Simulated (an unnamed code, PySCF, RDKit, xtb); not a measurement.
# Solving CS2O, step by step, part 2 of 2

Task: start from the formula CS2O, draw up candidate structures, narrow them down in stages, and characterise the one that lies lowest at 298.15 K.

xtb, the unnamed code and PySCF; isolated molecules. Earlier steps stand in the parts before.

## (13) Density, orbitals and dipole (PBE0/def2-TZVPD)

The input, input.yaml:

```yaml
crystal:
  periodic: [false, false, false]
  atoms:
    - {symbol: C, position_ang: [0.140902, -0.440230, 0.009833]}
    - {symbol: O, position_ang: [1.097507, -1.123163, 0.005367]}
    - {symbol: S, position_ang: [-0.467083, 1.080392, 0.626174]}
    - {symbol: S, position_ang: [-1.498526, -0.356410, -0.596013]}
basis:
  gaussian: {orbitals: def2-TZVPD}
hamiltonian: {xc: {name: PBE0}}
output: {forces: true, orbitals: {seedname: orbitals}}
```

Command:

```sh
dft run input.yaml --threads 2 --pin off --max-ram 4350MiB --events-out events.jsonl --progress --plain --runs-dir runs
```

The program printed, shortened:

```text
Warning: RAYON_NUM_THREADS=2 ignored (pool sized by the plan → 2); use --threads N
Functional definition: PBE0
  name "PBE0"
[...]
988 factors; their error is unknown
[...]
mean field -24744.98890568 eV, -909.3615695279 hartree, gradient 3.5e-5 eV, S^2 0.000000; 0 other end points of the search recorded, 0 dependent functions left out
[...]
reference -24744.98894908 eV, -909.3615711229 hartree; 23, 23 occupied and 146, 146 virtual orbitals, 988 factors
Total energy: -24744.98894908 eV, -909.3615711229 hartree
Atom 0 at     0.140902    -0.440230     0.009833 Å, force    -0.014866     0.010601     0.000063 eV/Å
Atom 1 at     1.097507    -1.123163     0.005367 Å, force     0.019139    -0.013626    -0.000069 eV/Å
Atom 2 at    -0.467083     1.080392     0.626174 Å, force    -0.002631     0.000761    -0.000619 eV/Å
Atom 3 at    -1.498526    -0.356410    -0.596013 Å, force    -0.001642     0.002264     0.000624 eV/Å
Dipole moment:    -0.289147     0.206424     0.001350 e Å
```

Run time: 3.6 s. Hardware: 2 threads of Arm Neoverse V2, shared host.

## (14) Frequencies after a tight-binding relaxation (GFN2-xTB)

The input, start.xyz:

```xyz
4
c203
C      0.140902    -0.440230     0.009833
O      1.097507    -1.123163     0.005367
S     -0.467083     1.080392     0.626174
S     -1.498526    -0.356410    -0.596013
```

Command:

```sh
xtb start.xyz --gfn 2 --ohess tight
```

The program printed, shortened:

```text
* xtb version 6.7.1
[...]
          :  # basis functions                  28          :
[...]
          :  # electrons                        22          :
[...]
          :  Hamiltonian                  GFN2-xTB          :
[...]
          :  net charge                          0          :
          :  unpaired electrons                  0          :
[...]
   *** convergence criteria satisfied after 11 iterations ***
[...]
   *** GEOMETRY OPTIMIZATION CONVERGED AFTER 5 ITERATIONS ***
[...]
   *** convergence criteria satisfied after 3 iterations ***
[...]
         ::                     SUMMARY                     ::
         :::::::::::::::::::::::::::::::::::::::::::::::::::::
         :: total energy             -12.682419512944 Eh    ::
         :: gradient norm              0.000310409415 Eh/a0 ::
         :: HOMO-LUMO gap              2.012392416969 eV    ::
         ::.................................................::
         :: SCC energy               -12.760910922811 Eh    ::
         :: -> isotropic ES            0.020405487419 Eh    ::
         :: -> anisotropic ES          0.003316537353 Eh    ::
         :: -> anisotropic XC          0.005919954373 Eh    ::
         :: -> dispersion             -0.003017952256 Eh    ::
         :: repulsion energy           0.078491409866 Eh    ::
         :: add. restraining           0.000000000000 Eh    ::
         :: total charge              -0.000000000000 e     ::
         :::::::::::::::::::::::::::::::::::::::::::::::::::::
[...]
        11        2.0000           -0.4078844             -11.0991 (HOMO)
        12                         -0.3339304              -9.0867 (LUMO)
[...]
     #   Z          covCN         q      C6AA      α(0)
     1   6          2.804     0.301    21.893     7.666
     2   8          0.862    -0.268    19.209     5.876
     3  16          1.948    -0.017   141.740    20.038
     4  16          1.948    -0.017   141.740    20.038
[...]
molecular dipole:
                 x           y           z       tot (Debye)
 q only:       -0.413       0.295       0.002
   full:       -0.315       0.225       0.001       0.985
molecular quadrupole (traceless):
[...]
          | TOTAL ENERGY              -12.682419512945 Eh   |
          | TOTAL ENTHALPY            -12.667152220010 Eh   |
          | TOTAL FREE ENERGY         -12.698865995725 Eh   |
          | GRADIENT NORM               0.000310426226 Eh/α |
[...]
```

## (15) Electronic excitations (TD-B3LYP/def2-SVPD)

An in-house driver calls PySCF's response routines at TD-B3LYP/def2-SVPD; it has no typed input.

The program printed:

```text
coarse grid: 5424 points
cycle   1  E = -909.1816581403  dE =  7.979e-01  |g| = 7.446e-01  |ddm| = 3.039e+00
cycle   2  E = -908.4165443629  dE =  7.651e-01  |g| = 2.062e+00  |ddm| = 2.103e+00
cycle   3  E = -909.2894948672  dE = -8.730e-01  |g| = 1.146e-01  |ddm| = 1.625e+00
cycle   4  E = -909.2892460213  dE =  2.488e-04  |g| = 1.241e-01  |ddm| = 3.333e-01
cycle   5  E = -909.2936862354  dE = -4.440e-03  |g| = 1.087e-02  |ddm| = 1.758e-01
cycle   6  E = -909.2937162839  dE = -3.005e-05  |g| = 2.758e-03  |ddm| = 1.700e-02
cycle   7  E = -909.2937182302  dE = -1.946e-06  |g| = 5.997e-04  |ddm| = 4.279e-03
final grid: 45912 points
cycle   8  E = -909.3896139317  dE = -4.931e-06  |g| = 2.836e-03  |ddm| = 2.566e-02
cycle   9  E = -909.3896085918  dE =  5.340e-06  |g| = 6.010e-03  |ddm| = 6.185e-03
cycle  10  E = -909.3896154563  dE = -6.865e-06  |g| = 4.860e-04  |ddm| = 4.310e-03
cycle  11  E = -909.3896155134  dE = -5.714e-08  |g| = 1.443e-04  |ddm| = 6.870e-04
cycle  12  E = -909.3896155193  dE = -5.860e-09  |g| = 2.474e-05  |ddm| = 2.791e-04
cycle  13  E = -909.3896155195  dE = -1.912e-10  |g| = 5.449e-06  |ddm| = 6.505e-05
converged SCF energy = -909.3896155195

Static polarisability (au): isotropic 53.287, principal 38.143 57.591 64.128

Singlet excitations
state   eV       nm        f      main configurations
  1   2.4300    510.2   0.00153   H->L 1.00
  2   3.8198    324.6   0.00394   H-1->L 0.99
  3   4.3835    282.8   0.01162   H->L+1 0.95
  4   4.8333    256.5   0.00000   H-2->L 0.49, H->L+2 0.46
  5   4.9360    251.2   0.00000   H-1->L+1 0.64, H->L+2 0.27, H-2->L 0.08
  6   5.0581    245.1   0.00000   H-2->L 0.42, H-1->L+1 0.31, H->L+2 0.26
  7   6.1845    200.5   0.00089   H-1->L+2 0.79, H-3->L 0.20
  8   6.4731    191.5   0.00000   H->L+3 0.99

Triplet excitations (Tamm-Dancoff, eV): 1.7997 3.2972 3.8811
```

The roots found:

```
excited state  energy (eV)  strength
            1        2.430    0.0015
            2        3.820    0.0039
            3        4.383    0.0116
            4        4.833    0.0000
            5        4.936    0.0000
            6        5.058    0.0000
            7        6.184    0.0009
            8        6.473    0.0000
```

## (16) NMR shieldings (GIAO PBE0/pcSseg-1)

An in-house driver calls PySCF's response routines at GIAO PBE0/pcSseg-1; it has no typed input.

The program printed:

```text
coarse grid: 5424 points
cycle   1  E = -909.0876355123  dE =  8.295e-01  |g| = 7.429e-01  |ddm| = 2.359e+00
cycle   2  E = -908.5188859894  dE =  5.687e-01  |g| = 1.858e+00  |ddm| = 1.592e+00
cycle   3  E = -909.1929759537  dE = -6.741e-01  |g| = 9.736e-02  |ddm| = 1.263e+00
cycle   4  E = -909.1932245424  dE = -2.486e-04  |g| = 9.924e-02  |ddm| = 2.047e-01
cycle   5  E = -909.1958440283  dE = -2.619e-03  |g| = 8.592e-03  |ddm| = 9.341e-02
cycle   6  E = -909.1958614373  dE = -1.741e-05  |g| = 1.790e-03  |ddm| = 9.303e-03
cycle   7  E = -909.1958622736  dE = -8.363e-07  |g| = 4.117e-04  |ddm| = 2.550e-03
final grid: 45912 points
cycle   8  E = -909.2348607522  dE = -2.957e-06  |g| = 9.470e-03  |ddm| = 1.764e-02
cycle   9  E = -909.2348227140  dE =  3.804e-05  |g| = 1.730e-02  |ddm| = 1.469e-02
cycle  10  E = -909.2348759044  dE = -5.319e-05  |g| = 1.985e-03  |ddm| = 9.758e-03
cycle  11  E = -909.2348767286  dE = -8.242e-07  |g| = 4.465e-04  |ddm| = 2.073e-03
cycle  12  E = -909.2348767811  dE = -5.244e-08  |g| = 6.331e-05  |ddm| = 4.903e-04
cycle  13  E = -909.2348767822  dE = -1.105e-09  |g| = 1.477e-05  |ddm| = 8.026e-05
cycle  14  E = -909.2348767822  dE = -6.162e-11  |g| = 2.804e-06  |ddm| = 2.028e-05
converged SCF energy = -909.2348767822

GIAO shielding tensors (ppm)
atom      isotropic    diamagn.    paramagn.     s11        s22        s33       span
  0 C       14.216     253.954    -239.738   -107.664     57.276     93.035    200.699
  1 O     -140.401     396.958    -537.358   -429.681   -337.528    346.007    775.688
  2 S      545.688    1053.045    -507.356   -141.994    727.497   1051.562   1193.556
  3 S      545.701    1052.874    -507.173   -141.986    727.502   1051.586   1193.573
```

Isotropic shieldings, averaged over atoms that the bond graph makes equivalent (absolute, not shifts):

```
 atoms  shielding (ppm)
    C1             14.2
    O2           -140.4
S3, S4            545.7
```

## (17) The cation at the same geometry (PBE0/def2-TZVPD)

input.yaml, as its differences from that of step 13:

```diff
@@ -8,4 +8,9 @@
 basis:
-  gaussian: {orbitals: def2-TZVPD}
-hamiltonian: {xc: {name: PBE0}}
-output: {forces: true, orbitals: {seedname: orbitals}}
+  gaussian:
+    orbitals: def2-TZVPD
+total_charge: 1
+magnetization:
+  spin_polarized: true
+  initial_magnetization: 1
+hamiltonian:
+  xc: pbe0
```

Command:

```sh
dft run input.yaml --threads 2 --pin off --max-ram 4350MiB --events-out events.jsonl --progress --plain --runs-dir runs
```

The program printed:

```text
Warning: RAYON_NUM_THREADS=2 ignored (pool sized by the plan → 2); use --threads N
[... 2 set-up lines as earlier in the session ...]
  parameter a = 0.25
  parameter kappa = 0.804
  parameter beta = 0.06672455060314922
  exchange = (1 - a)*pbe_x(kappa = kappa, mu = beta*pi^2/3) + a*exact_x
  correlation = pbe_c(beta = beta)
988 factors; their error is unknown
mean field evaluation 1: about -24718.8157 eV, gradient 6.3e1 eV
mean field evaluation 2: about -24478.3886 eV, gradient 1.7e2 eV
mean field evaluation 4: about -24732.3980 eV, gradient 2.9e1 eV
mean field evaluation 8: about -24735.4085 eV, gradient 1.0e-1 eV
mean field evaluation 16: about -24735.4765 eV, gradient 6.9e-4 eV
mean field -24735.47654052 eV, -909.0119965558 hartree, gradient 2.9e-5 eV, S^2 0.765105; 1 other end points of the search recorded, 0 dependent functions left out
reference -24735.47656926 eV, -909.0119976123 hartree; 23, 22 occupied and 146, 147 virtual orbitals, 988 factors
Total energy: -24735.47656926 eV, -909.0119976123 hartree
```

Run time: 6.6 s. Hardware: 2 threads of Arm Neoverse V2, shared host.

Difference from the parent: 9.51 eV.

## (18) The anion at the same geometry (PBE0/def2-TZVPD)

input.yaml, as its differences from that of step 17:

```diff
@@ -8,9 +8,6 @@
 basis:
-  gaussian:
-    orbitals: def2-TZVPD
-total_charge: 1
-magnetization:
-  spin_polarized: true
-  initial_magnetization: 1
-hamiltonian:
-  xc: pbe0
+  gaussian: {orbitals: def2-TZVPD}
+scf: {lower_state_search: "off"}
+hamiltonian: {xc: pbe0}
+magnetization: {spin_polarized: true, initial_magnetization: 1}
+total_charge: -1
```

Command:

```sh
dft run input.yaml --threads 2 --pin off --max-ram 4350MiB --events-out events.jsonl --progress --plain --runs-dir runs
```

The program printed, shortened:

```text
Warning: RAYON_NUM_THREADS=2 ignored (pool sized by the plan → 2); use --threads N
[... 2 set-up lines as earlier in the session ...]
[...]
988 factors; their error is unknown
[...]
mean field -24746.00150771 eV, -909.3987819660 hartree, gradient 2.9e-6 eV, S^2 0.755239; 0 other end points of the search recorded, 0 dependent functions left out
reference -24746.00154337 eV, -909.3987832764 hartree; 24, 23 occupied and 145, 146 virtual orbitals, 988 factors
Total energy: -24746.00154337 eV, -909.3987832764 hartree
Checks for a lower state left out: stability, starts, cluster_reference, orbital_swaps, neighbouring_geometries, increment
```

Run time: 3.9 s. Hardware: 2 threads of Arm Neoverse V2, shared host.

Parent less the species with the added electron: 1.01 eV.

## (19) The triplet at the same geometry (PBE0/def2-TZVPD)

The input, input.yaml:

```yaml
crystal:
  periodic: [false, false, false]
  atoms:
    - symbol: C
      position_ang: [0.140902, -0.440230, 0.009833]
    - symbol: O
      position_ang: [1.097507, -1.123163, 0.005367]
    - symbol: S
      position_ang: [-0.467083, 1.080392, 0.626174]
    - symbol: S
      position_ang: [-1.498526, -0.356410, -0.596013]
basis:
  gaussian: {orbitals: def2-TZVPD}
hamiltonian: {xc: pbe0}
magnetization: {spin_polarized: true, initial_magnetization: 2}
```

Command:

```sh
dft run input.yaml --threads 2 --pin off --max-ram 4350MiB --events-out events.jsonl --progress --plain --runs-dir runs
```

The program printed, shortened:

```text
Warning: RAYON_NUM_THREADS=2 ignored (pool sized by the plan → 2); use --threads N
[... 7 set-up lines as earlier in the session ...]
988 factors; their error is unknown
mean field evaluation 1: about -24738.4762 eV, gradient 3.5e1 eV
mean field evaluation 2: about -24700.7060 eV, gradient 9.2e1 eV
mean field evaluation 4: about -24742.8858 eV, gradient 6.6e0 eV
mean field evaluation 8: about -24743.0824 eV, gradient 1.7e-1 eV
mean field evaluation 16: about -24743.1504 eV, gradient 1.3e-3 eV
mean field -24743.15038954 eV, -909.2940053057 hartree, gradient 1.9e-5 eV, S^2 2.022426; 0 other end points of the search recorded, 0 dependent functions left out
reference -24743.15043825 eV, -909.2940070961 hartree; 24, 22 occupied and 145, 147 virtual orbitals, 988 factors
Total energy: -24743.15043825 eV, -909.2940070961 hartree
```

Wall time 5.1 s (2 threads of Arm Neoverse V2, shared host).

It lies 1.84 eV above the singlet.

## (20) Stability of the closed-shell solution (PBE0/def2-SVP)

The input, job.py:

```python
from pyscf import gto, dft

mol = gto.Mole()
mol.atom = [
    ('C', (0.140902, -0.440230, 0.009833)),
    ('O', (1.097507, -1.123163, 0.005367)),
    ('S', (-0.467083, 1.080392, 0.626174)),
    ('S', (-1.498526, -0.356410, -0.596013)),
]
mol.basis = 'def2-svp'
mol.charge = 0
mol.verbose = 3
mol.max_memory = 3100
mol.build()

ks = dft.RKS(mol)
ks.xc = 'pbe0'
ks = ks.density_fit(auxbasis='def2-universal-jkfit')
ks.grids.level = 3
ks.max_cycle = 100
ks.kernel()
if not ks.converged:
    ks = ks.newton().run(ks.mo_coeff, ks.mo_occ)

etot = ks.e_tot
print('Final energy', etot)
mo_i, mo_e, stable_i, stable_e = ks.stability(internal=True, external=True, return_status=True)
print('stable: internal', stable_i, 'external', stable_e)
```

Command:

```sh
OMP_NUM_THREADS=2 python job.py
```

The program printed:

```text
converged SCF energy = -908.944915417039
Final energy -908.9449154170393
<class 'pyscf.df.df_jk.DFRKS'> wavefunction is stable in the internal stability analysis
<class 'pyscf.df.df_jk.DFRKS'> wavefunction is stable in the real -> complex stability analysis
<class 'pyscf.df.df_jk.DFRKS'> wavefunction is stable in the RHF/RKS -> UHF/UKS stability analysis
stable: internal True external True
```

## (21) Outcome

What follows sums up all 2 parts.

| quantity | value |
| --- | --- |
| lowest structure found | O=C1SS1, singlet, C2v |
| next finalist | [O][C][S][S] ‡, singlet, 13.9 kcal/mol higher in G |
| share at equilibrium, among the finalists | 100.0 % |
| funnel | 15 starts, 6 minima at GFN2-xTB, 7 screening runs, 1 rescued, 3 relaxed, 3 ranked |
| harmonic wavenumbers, lowest and highest (PBE0-D4/def2-TZVP) | 382 and 1924 cm⁻¹ |
| rotational constants, same geometry | 0.2275, 0.1841, 0.1018 cm⁻¹ |
| dipole moment (PBE0/def2-TZVPD) | 1.71 D |
| HOMO energy (PBE0/def2-TZVPD) | -7.24 eV |
| LUMO energy (PBE0/def2-TZVPD) | -2.99 eV |
| HOMO–LUMO gap (PBE0/def2-TZVPD) | 4.25 eV |
| lowest excitation (TD-B3LYP/def2-SVPD) | 2.43 eV (f = 0.002) |
| strongest of the states computed, same level | 4.38 eV (f = 0.012) |
| lowest triplet excitation, same level, Tamm-Dancoff | 1.80 eV |
| vertical ionisation energy | 9.51 eV |
| vertical electron affinity | 1.01 eV |
| vertical triplet less singlet | +1.84 eV |

The search ends on `O=C1SS1`. The margin of 13.9 kcal/mol over the next finalist is beyond the usual error of the last level; it says nothing of structures that weren't ranked. r2SCAN-D4/def2-SVP, PBE0-D4/def2-TZVP, HF/def2-TZVPP and MP2/def2-TZVPP already put its bonding pattern lowest among the structures in one piece. A large T1 diagnostic among the finalists warns that one reference determinant may not suffice. It concerns: the finalist [O][C][S][S] ‡ (singlet). Lowest found is not proven lowest: the search is finite, and each finalist counts with one conformer.

‡ marks the bonded skeleton alone, with all bonds drawn single: no Lewis structure was assigned that passes a check against the bond lengths.
